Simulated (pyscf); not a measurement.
Elementary routes open to •H₂C–CH(CH₃)–Cl in the gas phase (doublet surface):
A. cyclic C₃H₅Cl (SMILES ClC1CC1) + H• (C–H broken; C–C formed)
B. H₃C–C•(CH₃)–Cl (C–H broken; C–H formed)

Single points on ωB97X-D3(BJ)/def2-SVP structures (PySCF, gas phase).

Rank the routes by free-energy barrier at 298 K, lowest first, for ωB97M-D3(BJ)/def2-TZVP energies (ideal gas, 1 atm, RRHO with modes under 100 cm⁻¹ raised to 100, one conformer, R ln 2 for rigid chiral ones).

B (1.67 eV), A (2.67 eV)

Route B is the fastest of these, ahead of the next by 1.00 eV. The most stable products are those of B (ΔG = -0.26 eV), so kinetics and thermodynamics agree. At 1200 K B is still the fastest. Under all of these lies the exit to H₂C=CH–CH₃ + Cl• (no saddle counted: cutting one bond, which may have a small barrier of its own, costs +0.86 eV at ωB97M-D3(BJ) with entropy left out, so less in free energy). Only these routes are compared; each barrier is that of the saddle found, and lower ones may exist.
